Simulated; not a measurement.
Solid chlorine was calculated with revPBE (plane waves, PAW).

Run with plane-wave cutoff 520 eV, 10×10×4 k mesh (along the axes of the cell as run), Fermi–Dirac smearing 0.01 eV, scalar-relativistic PAW data made under PBE.

Properties against volume:

Shape and atoms are relaxed at each volume.

```csv
V (Å³/atom),direct gap at Γ (eV),smallest gap on the k mesh (eV),c (Å),a (Å)
59.793,2.772,2.738,9.363,8.957
61.038,2.784,2.750,9.377,9.052
63.530,2.796,2.764,9.429,9.237
64.776,2.801,2.770,9.444,9.324
```

The gap at Γ rises slightly with volume over these four rows. The energy hardly depends on the cell's shape here, so a and c are only loosely fixed: a full relaxation of cell and atoms stopped at 62.284 Å³/atom with a = 8.766 Å, c = 9.703 Å and a smallest gap of 2.742 eV, off the trends of the table. The small changes in a, c and the gap are therefore not reliable in detail.

Note: revPBE without a dispersion term barely binds the Cl₂ molecules to each other, so these volumes, which lie around its own equilibrium, are far larger than that of real solid chlorine.
